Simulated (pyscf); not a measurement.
# Four-centre exchange: H₂B–O–SiH₃ + water (H₂O) -> silanol (HO–SiH₃) + H₂B–OH

Gas phase, singlet surface, charge 0. Bonds broken: O2–B3, O9–H10. Bonds formed: O2–H10, B3–O9. PySCF, gas phase, ωB97X-D3(BJ)/def2-SVP geometries. Correlated levels are frozen-core, on RHF or UHF. ΔMP2 is the change of the MP2 total energy from the triple- to the quadruple-zeta basis.

Transition state (Å):

```xyz
11

Si    -2.2212     0.4278    -0.6551
O     -0.7725     1.2548    -0.3660
B      0.6542     0.5821    -0.5400
H     -2.2723     0.0780    -2.0974
H     -2.2916    -0.7996     0.1839
H     -3.3317     1.3507    -0.2997
H      0.5429    -0.6234    -0.6559
H      1.3300     1.1849    -1.3503
O      0.9687     0.9952     0.9221
H     -0.1848     1.4049     0.6588
H      1.6249     1.7017     0.9540
```

One imaginary mode, 1251i cm⁻¹; descent along it reached the two sides named, in the forms told below.

```json
[
 {"bond": "O2–B3", "change": "breaks", "reactant side (Å)": "1.422", "saddle": "1.587", "product side": "2.208"},
 {"bond": "O9–H10", "change": "breaks", "reactant side (Å)": "0.972", "saddle": "1.252", "product side": "2.537"},
 {"bond": "O2–H10", "change": "forms", "reactant side (Å)": "2.204", "saddle": "1.191", "product side": "0.965"},
 {"bond": "B3–O9", "change": "forms", "reactant side (Å)": "1.795", "saddle": "1.552", "product side": "1.374"}
]
```

Electronic energies relative to the separated reactants (kJ/mol):

```csv
level,barrier,reaction energy,reverse barrier
ωB97X-D3(BJ)/def2-TZVP,40.3,-3.8,44.1
PBE/def2-TZVP,22.4,-10.9,33.4
r²SCAN/def2-TZVP,26.3,-8.7,35.1
B3LYP-D3(BJ)/def2-TZVP,44.2,-5.4,49.6
PBE0-D3(BJ)/def2-TZVP,26.3,-7.3,33.6
M06-2X/def2-TZVP,33.7,-4.6,38.3
ωB97M-D3(BJ)/def2-TZVP,39.2,-7.2,46.4
HF/def2-TZVP,113.1,-4.6,117.7
MP2/def2-QZVPP,40.5,-1.7,42.1
CCSD/def2-TZVPP,54.0,-3.6,57.6
CCSD(T)/def2-TZVPP,43.2,-3.8,47.0
CCSD(T)/def2-TZVPP + ΔMP2(QZVPP),47.6,-2.0,49.5
```

With CCSD(T)/def2-TZVPP + ΔMP2(QZVPP) energies and thermal terms (ideal gas, 1 atm, RRHO with modes under 100 cm⁻¹ raised to 100, one conformer, R ln 2 for rigid chiral ones), in kJ/mol:

```tsv
T (K)	ΔH‡	ΔG‡	ΔH	ΔG
298	45.4	93.4	-0.2	-2.5
600	44.3	142.8	-1.7	-4.0
900	46.3	191.7	-2.0	-5.1
1200	49.2	239.7	-2.0	-6.2
```

On the reactant side the descent ends in an adduct with a B–O contact, 22.3 kJ/mol under the separated species and 62.6 kJ/mol under the saddle at ωB97X-D3(BJ)/def2-TZVP. What is counted as formed (B–O) is already present as a longer contact in the reactant adduct; forming that adduct is a step of its own. The products may also form a dative adduct at H₂B–OH; it and routes through it were not searched. This is the saddle that the search found; another between the same sides may lie lower. The CCSD(T) − MP2 part came from the unnamed code, without density fitting, on the same reference.
